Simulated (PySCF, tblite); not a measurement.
# CH2S: deprotonation, part 2 of 2

tblite 0.8.0 and PySCF 2.14.0. Atoms count from 0. Earlier steps stand in the parts before.

### Step 14. Single point (CH₂S): wavefunction

Geometry: PBE0-D3(BJ)/ma-def2-SVP.

The job: settings as JSON, then the geometry in Å.

```
{"job": {"kind": "sp", "xc": "CCSD(T)", "basis": "jun-cc-pV(T+d)Z", "grid": 2}, "charge": 0, "multiplicity": 1}
C     -0.100015     0.016859    -0.204688
S      1.452509    -0.195374    -0.568340
H     -0.676394     0.878825    -0.573974
H     -0.655269    -0.690387     0.430193
```

Level: wavefunction single point, frozen core, gas phase.

The program printed:

```text
final grid: 33704 points
cycle   1  E = -436.4955592410  dE =  1.289e-01  |g| = 4.198e-01  |ddm| = 1.276e+00
cycle   2  E = -436.5292037866  dE = -3.364e-02  |g| = 3.459e-01  |ddm| = 4.772e-01
cycle   3  E = -436.5580880006  dE = -2.888e-02  |g| = 3.601e-02  |ddm| = 1.942e-01
cycle   4  E = -436.5589449187  dE = -8.569e-04  |g| = 9.060e-03  |ddm| = 5.148e-02
cycle   5  E = -436.5590294623  dE = -8.454e-05  |g| = 3.722e-03  |ddm| = 1.482e-02
cycle   6  E = -436.5590432258  dE = -1.376e-05  |g| = 1.611e-03  |ddm| = 6.672e-03
cycle   7  E = -436.5590455895  dE = -2.364e-06  |g| = 4.657e-04  |ddm| = 3.220e-03
cycle   8  E = -436.5590458103  dE = -2.209e-07  |g| = 1.483e-04  |ddm| = 9.448e-04
cycle   9  E = -436.5590458338  dE = -2.345e-08  |g| = 2.191e-05  |ddm| = 3.812e-04
cycle  10  E = -436.5590458342  dE = -4.342e-10  |g| = 3.944e-06  |ddm| = 4.799e-05
converged SCF energy = -436.5590458342
E(HF, exact integrals) = -436.5590853423
E(MP2) = -436.8958769358
E(CCSD) = -436.9210581446
E(CCSD(T)) = -436.9398493619
T1 diagnostic = 0.0170
```

It took 17 s on 1 thread of AMD EPYC 7B13, shared host; peak memory 1.1 GiB.

### Step 15. Single point (CHS−, [CH-]=S, multiplicity 1): wavefunction

Geometry: PBE0-D3(BJ)/ma-def2-SVP.

The job: settings as JSON, then the geometry in Å.

```
{"job": {"kind": "sp", "xc": "CCSD(T)", "basis": "jun-cc-pV(T+d)Z", "grid": 2}, "charge": -1, "multiplicity": 1}
C     -0.254069    -0.050034    -0.315321
S      1.216645    -0.654693    -0.858645
H     -0.242380    -0.169221     0.805963
```

Method: wavefunction single point, frozen core, gas phase.

The program printed:

```text
final grid: 28328 points
cycle   1  E = -435.8884966936  dE = -8.532e-02  |g| = 3.157e-01  |ddm| = 1.424e+00
cycle   2  E = -435.9194472207  dE = -3.095e-02  |g| = 1.987e-01  |ddm| = 5.601e-01
cycle   3  E = -435.9304493272  dE = -1.100e-02  |g| = 4.285e-02  |ddm| = 1.672e-01
cycle   4  E = -435.9317593490  dE = -1.310e-03  |g| = 1.785e-02  |ddm| = 9.750e-02
cycle   5  E = -435.9320337094  dE = -2.744e-04  |g| = 7.347e-03  |ddm| = 4.027e-02
cycle   6  E = -435.9321092151  dE = -7.551e-05  |g| = 2.574e-03  |ddm| = 2.620e-02
cycle   7  E = -435.9321213236  dE = -1.211e-05  |g| = 8.766e-04  |ddm| = 1.310e-02
cycle   8  E = -435.9321226673  dE = -1.344e-06  |g| = 2.834e-04  |ddm| = 4.857e-03
cycle   9  E = -435.9321227675  dE = -1.002e-07  |g| = 7.174e-05  |ddm| = 1.013e-03
cycle  10  E = -435.9321227745  dE = -7.006e-09  |g| = 2.351e-05  |ddm| = 2.651e-04
converged SCF energy = -435.9321227745
E(HF, exact integrals) = -435.9321646903
E(MP2) = -436.2685145390
E(CCSD) = -436.2924387531
E(CCSD(T)) = -436.3133413918
T1 diagnostic = 0.0265
```

Wall time 11 s (1 thread of AMD EPYC 7B13, shared host); peak memory 0.7 GiB.

### Step 16. Deprotonation: CCSD(T)/jun-cc-pV(T+d)Z

This step combines the energies above: geometries from PBE0-D3(BJ)/ma-def2-SVP, zero-point and thermal terms from PBE0-D3(BJ)/ma-def2-SVP.

The job: settings as JSON, then the geometry in Å.

```
{"job": {"kind": "ac", "geom": {"xc": "PBE0", "basis": "ma-def2-SVP", "d3": "d3bj", "grid": 1}, "hess": 1, "level": {"xc": "CCSD(T)", "basis": "jun-cc-pV(T+d)Z"}}, "charge": 0, "multiplicity": 1}
C     -0.100015     0.016859    -0.204688
S      1.452509    -0.195374    -0.568340
H     -0.676394     0.878825    -0.573974
H     -0.655269    -0.690387     0.430193
```

Output (the driver's rows laid out field by field):

```text
deprotonation site by site, CCSD(T)/jun-cc-pV(T+d)Z // PBE0-D3(BJ)/ma-def2-SVP

row 1
  formula                 CHS
  charge                  -1
  multiplicity            1
  smiles                  [CH-]=S
  kept                    yes
  pieces                  1
  point_group             Cs
  atom                    0
  element                 C
  electronic              1644.9
  enthalpy                1614.68
  free_energy             1581.43
  share_gas               1.0
```

Run time: 28 s. Hardware: 1 thread of AMD EPYC 7B13, shared host; peak memory 0.7 GiB.

Energy needed to remove a proton (kJ/mol, gas phase, 298 K for the thermal columns):

```
site  product  electronic  enthalpy  free energy
  C0  [CH-]=S      1644.9    1614.7       1581.4
```

### Step 17. Single point (CH₂S): wavefunction

Geometry: PBE0-D3(BJ)/ma-def2-SVP.

The job: settings as JSON, then the geometry in Å.

```
{"job": {"kind": "sp", "xc": "MP2", "basis": "jun-cc-pV(T+d)Z", "grid": 2}, "charge": 0, "multiplicity": 1}
C     -0.100015     0.016859    -0.204688
S      1.452509    -0.195374    -0.568340
H     -0.676394     0.878825    -0.573974
H     -0.655269    -0.690387     0.430193
```

Level: wavefunction single point, frozen core, gas phase.

The program printed:

```text
final grid: 33704 points
cycle   1  E = -436.4955592410  dE =  1.289e-01  |g| = 4.198e-01  |ddm| = 1.276e+00
cycle   2  E = -436.5292037866  dE = -3.364e-02  |g| = 3.459e-01  |ddm| = 4.772e-01
cycle   3  E = -436.5580880006  dE = -2.888e-02  |g| = 3.601e-02  |ddm| = 1.942e-01
cycle   4  E = -436.5589449187  dE = -8.569e-04  |g| = 9.060e-03  |ddm| = 5.148e-02
cycle   5  E = -436.5590294623  dE = -8.454e-05  |g| = 3.722e-03  |ddm| = 1.482e-02
cycle   6  E = -436.5590432258  dE = -1.376e-05  |g| = 1.611e-03  |ddm| = 6.672e-03
cycle   7  E = -436.5590455895  dE = -2.364e-06  |g| = 4.657e-04  |ddm| = 3.220e-03
cycle   8  E = -436.5590458103  dE = -2.209e-07  |g| = 1.483e-04  |ddm| = 9.448e-04
cycle   9  E = -436.5590458338  dE = -2.345e-08  |g| = 2.191e-05  |ddm| = 3.812e-04
cycle  10  E = -436.5590458342  dE = -4.342e-10  |g| = 3.944e-06  |ddm| = 4.799e-05
converged SCF energy = -436.5590458342
E(HF, exact integrals) = -436.5590853423
E(MP2) = -436.8958770668
```

Run time: 2.1 s. Hardware: 1 thread of AMD EPYC 7B13, shared host; peak memory 0.48 GiB.

### Step 18. Single point (CHS−, [CH-]=S, multiplicity 1): wavefunction

Geometry: PBE0-D3(BJ)/ma-def2-SVP.

The job: settings as JSON, then the geometry in Å.

```
{"job": {"kind": "sp", "xc": "MP2", "basis": "jun-cc-pV(T+d)Z", "grid": 2}, "charge": -1, "multiplicity": 1}
C     -0.254069    -0.050034    -0.315321
S      1.216645    -0.654693    -0.858645
H     -0.242380    -0.169221     0.805963
```

With the program's defaults for keys left out, this is: wavefunction single point, frozen core, gas phase.

The program printed:

```text
final grid: 28328 points
cycle   1  E = -435.8884966936  dE = -8.532e-02  |g| = 3.157e-01  |ddm| = 1.424e+00
cycle   2  E = -435.9194472207  dE = -3.095e-02  |g| = 1.987e-01  |ddm| = 5.601e-01
cycle   3  E = -435.9304493272  dE = -1.100e-02  |g| = 4.285e-02  |ddm| = 1.672e-01
cycle   4  E = -435.9317593490  dE = -1.310e-03  |g| = 1.785e-02  |ddm| = 9.750e-02
cycle   5  E = -435.9320337094  dE = -2.744e-04  |g| = 7.347e-03  |ddm| = 4.027e-02
cycle   6  E = -435.9321092151  dE = -7.551e-05  |g| = 2.574e-03  |ddm| = 2.620e-02
cycle   7  E = -435.9321213236  dE = -1.211e-05  |g| = 8.766e-04  |ddm| = 1.310e-02
cycle   8  E = -435.9321226673  dE = -1.344e-06  |g| = 2.834e-04  |ddm| = 4.857e-03
cycle   9  E = -435.9321227675  dE = -1.002e-07  |g| = 7.174e-05  |ddm| = 1.013e-03
cycle  10  E = -435.9321227745  dE = -7.006e-09  |g| = 2.351e-05  |ddm| = 2.651e-04
converged SCF energy = -435.9321227745
E(HF, exact integrals) = -435.9321646903
E(MP2) = -436.2685147787
```

It took 1.4 s on 1 thread of AMD EPYC 7B13, shared host; peak memory 0.41 GiB.

### Step 19. Deprotonation: MP2/jun-cc-pV(T+d)Z

This step combines the energies above: geometries from PBE0-D3(BJ)/ma-def2-SVP, zero-point and thermal terms from PBE0-D3(BJ)/ma-def2-SVP.

The job: settings as JSON, then the geometry in Å.

```
{"job": {"kind": "ac", "geom": {"xc": "PBE0", "basis": "ma-def2-SVP", "d3": "d3bj", "grid": 1}, "hess": 1, "level": {"xc": "MP2", "basis": "jun-cc-pV(T+d)Z"}}, "charge": 0, "multiplicity": 1}
C     -0.100015     0.016859    -0.204688
S      1.452509    -0.195374    -0.568340
H     -0.676394     0.878825    -0.573974
H     -0.655269    -0.690387     0.430193
```

Output (the driver's rows laid out field by field):

```text
deprotonation site by site, MP2/jun-cc-pV(T+d)Z // PBE0-D3(BJ)/ma-def2-SVP

row 1
  formula                 CHS
  charge                  -1
  multiplicity            1
  smiles                  [CH-]=S
  kept                    yes
  pieces                  1
  point_group             Cs
  atom                    0
  element                 C
  electronic              1647.14
  enthalpy                1616.92
  free_energy             1583.68
  share_gas               1.0
```

Run time: 3.6 s. Hardware: 1 thread of AMD EPYC 7B13, shared host; peak memory 0.41 GiB.

Energy needed to remove a proton (kJ/mol, gas phase, 298 K for the thermal columns):

```
site  product  electronic  enthalpy  free energy
  C0  [CH-]=S      1647.1    1616.9       1583.7
```

### Step 20. Single point (CH2S): HF/jun-cc-pV(T+d)Z

Geometry: PBE0-D3(BJ)/ma-def2-SVP.

The job: settings as JSON, then the geometry in Å.

```
{"job": {"kind": "sp", "xc": "HF", "basis": "jun-cc-pV(T+d)Z", "grid": 2}, "charge": 0, "multiplicity": 1}
C     -0.100015     0.016859    -0.204688
S      1.452509    -0.195374    -0.568340
H     -0.676394     0.878825    -0.573974
H     -0.655269    -0.690387     0.430193
```

The program printed:

```text
final grid: 33704 points
cycle   1  E = -436.4955592410  dE =  1.289e-01  |g| = 4.198e-01  |ddm| = 1.276e+00
cycle   2  E = -436.5292037866  dE = -3.364e-02  |g| = 3.459e-01  |ddm| = 4.772e-01
cycle   3  E = -436.5580880006  dE = -2.888e-02  |g| = 3.601e-02  |ddm| = 1.942e-01
cycle   4  E = -436.5589449187  dE = -8.569e-04  |g| = 9.060e-03  |ddm| = 5.148e-02
cycle   5  E = -436.5590294623  dE = -8.454e-05  |g| = 3.722e-03  |ddm| = 1.482e-02
cycle   6  E = -436.5590432258  dE = -1.376e-05  |g| = 1.611e-03  |ddm| = 6.672e-03
cycle   7  E = -436.5590455895  dE = -2.364e-06  |g| = 4.657e-04  |ddm| = 3.220e-03
cycle   8  E = -436.5590458103  dE = -2.209e-07  |g| = 1.483e-04  |ddm| = 9.448e-04
cycle   9  E = -436.5590458338  dE = -2.345e-08  |g| = 2.191e-05  |ddm| = 3.812e-04
cycle  10  E = -436.5590458342  dE = -4.342e-10  |g| = 3.944e-06  |ddm| = 4.799e-05
converged SCF energy = -436.5590458342
```

Run time: 0.33 s. Hardware: 1 thread of AMD EPYC 7B13, shared host.

### Step 21. Single point (CHS−, [CH-]=S, multiplicity 1): HF/jun-cc-pV(T+d)Z

Geometry: PBE0-D3(BJ)/ma-def2-SVP.

The job: settings as JSON, then the geometry in Å.

```
{"job": {"kind": "sp", "xc": "HF", "basis": "jun-cc-pV(T+d)Z", "grid": 2}, "charge": -1, "multiplicity": 1}
C     -0.254069    -0.050034    -0.315321
S      1.216645    -0.654693    -0.858645
H     -0.242380    -0.169221     0.805963
```

The program printed:

```text
final grid: 28328 points
cycle   1  E = -435.8884966936  dE = -8.532e-02  |g| = 3.157e-01  |ddm| = 1.424e+00
cycle   2  E = -435.9194472207  dE = -3.095e-02  |g| = 1.987e-01  |ddm| = 5.601e-01
cycle   3  E = -435.9304493272  dE = -1.100e-02  |g| = 4.285e-02  |ddm| = 1.672e-01
cycle   4  E = -435.9317593490  dE = -1.310e-03  |g| = 1.785e-02  |ddm| = 9.750e-02
cycle   5  E = -435.9320337094  dE = -2.744e-04  |g| = 7.347e-03  |ddm| = 4.027e-02
cycle   6  E = -435.9321092151  dE = -7.551e-05  |g| = 2.574e-03  |ddm| = 2.620e-02
cycle   7  E = -435.9321213236  dE = -1.211e-05  |g| = 8.766e-04  |ddm| = 1.310e-02
cycle   8  E = -435.9321226673  dE = -1.344e-06  |g| = 2.834e-04  |ddm| = 4.857e-03
cycle   9  E = -435.9321227675  dE = -1.002e-07  |g| = 7.174e-05  |ddm| = 1.013e-03
cycle  10  E = -435.9321227745  dE = -7.006e-09  |g| = 2.351e-05  |ddm| = 2.651e-04
converged SCF energy = -435.9321227745
```

It took 0.25 s on 1 thread of AMD EPYC 7B13, shared host.

### Step 22. Deprotonation: HF/jun-cc-pV(T+d)Z

This step combines the energies above: geometries from PBE0-D3(BJ)/ma-def2-SVP, zero-point and thermal terms from PBE0-D3(BJ)/ma-def2-SVP.

The job: settings as JSON, then the geometry in Å.

```
{"job": {"kind": "ac", "geom": {"xc": "PBE0", "basis": "ma-def2-SVP", "d3": "d3bj", "grid": 1}, "hess": 1, "level": {"xc": "HF", "basis": "jun-cc-pV(T+d)Z"}}, "charge": 0, "multiplicity": 1}
C     -0.100015     0.016859    -0.204688
S      1.452509    -0.195374    -0.568340
H     -0.676394     0.878825    -0.573974
H     -0.655269    -0.690387     0.430193
```

Output (the driver's rows laid out field by field):

```text
deprotonation site by site, HF/jun-cc-pV(T+d)Z // PBE0-D3(BJ)/ma-def2-SVP

row 1
  formula                 CHS
  charge                  -1
  multiplicity            1
  smiles                  [CH-]=S
  kept                    yes
  pieces                  1
  point_group             Cs
  atom                    0
  element                 C
  electronic              1645.99
  enthalpy                1615.77
  free_energy             1582.52
  share_gas               1.0
```

Run time: 0.68 s. Hardware: 1 thread of AMD EPYC 7B13, shared host.

Energy needed to remove a proton (kJ/mol, gas phase, 298 K for the thermal columns):

```
site  product  electronic  enthalpy  free energy
  C0  [CH-]=S      1646.0    1615.8       1582.5
```

### Step 23. Summary of results

This closing draws on all 2 parts.

| quantity | value |
| --- | --- |
| strongest single infrared mode (GFN2-xTB) | 890 cm⁻¹, 11 km/mol |
| zero-point energy (GFN2-xTB) | 14.9 kcal/mol |
| point group | C2v |
| rotational constants (main isotopes) | 288.92, 17.72, 16.70 GHz |
| ΔH of deprotonation, C0 (wB97X-D3(BJ)/ma-def2-TZVP) | 1618.9 kJ/mol |
| ΔH of deprotonation, C0 (CCSD(T)/jun-cc-pV(T+d)Z) | 1614.7 kJ/mol |
| ΔH of deprotonation, C0 (MP2/jun-cc-pV(T+d)Z) | 1616.9 kJ/mol |
| ΔH of deprotonation, C0 (HF/jun-cc-pV(T+d)Z) | 1615.8 kJ/mol |

No mode is imaginary among the 6: a minimum at this level. The strongest single mode, at 890 cm⁻¹, moves mainly H2 and H3. Unscaled tight-binding wavenumbers are off by several per cent, some by more. Its intensities can rank the bands wrongly. Over 2 steps the energy fell by 0.013 eV; of the close pairs, C0–H2 changed most, 1.082 to 1.101 Å (PBE0/ma-def2-SVP). The ΔH of deprotonation at C0 is 1618.9 kJ/mol at wB97X-D3(BJ)/ma-def2-TZVP; zero-point and thermal terms move it by -30.2 kJ/mol from the electronic value.
